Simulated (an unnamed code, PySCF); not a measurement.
Complex: HF (SMILES F) (first 2 atoms) with HF (SMILES F); geometry from B3LYP-D3(BJ)/def2-TZVP, rigid monomers moved along the line of their centres of mass till H2···F3 is 1.63 Å.
(charge 0, multiplicity 1):
```xyz
4

F     -0.084     0.717    -0.149
H     -0.048     0.551     0.767
F      0.324    -0.012     2.246
H      0.999    -0.648     2.243
```

Counterpoise-corrected where a basis set is named; no monomer relaxation. Rows marked so take none.

Cores are frozen in the correlated methods. Rows in 6-311+G**, 6-31G* carry no dispersion term and start afresh at each structure (6-31G* with six Cartesian d functions). MP2/6-31G* freezes PySCF's default core.

Codes used: the unnamed code with Gaussian orbitals; PySCF for 6-311+G** rows, 6-31G* rows, the dispersion terms. Values without a source in brackets are computed.

| level | interaction energy (meV) |
|---|---|
| HF/aug-cc-pVDZ | -110.3 |
| HF/aug-cc-pVTZ | -116.7 |
| r2SCAN-D4/def2-TZVPPD | -197.8 |
| B3LYP/6-311+G** (no counterpoise) | -183.6 |
| M06-2X/6-31G* (no counterpoise) | -321.0 |
| wB97M-V/def2-TZVPPD | -171.7 |
| MP2/6-31G* (no counterpoise) | -292.5 |
| SCS-MP2/aug-cc-pVDZ | … |
| CCSD/aug-cc-pVDZ | -114.8 |

Question: What belongs in the gaps?

Answer: 
- SCS-MP2/aug-cc-pVDZ, interaction energy (meV): -100.4
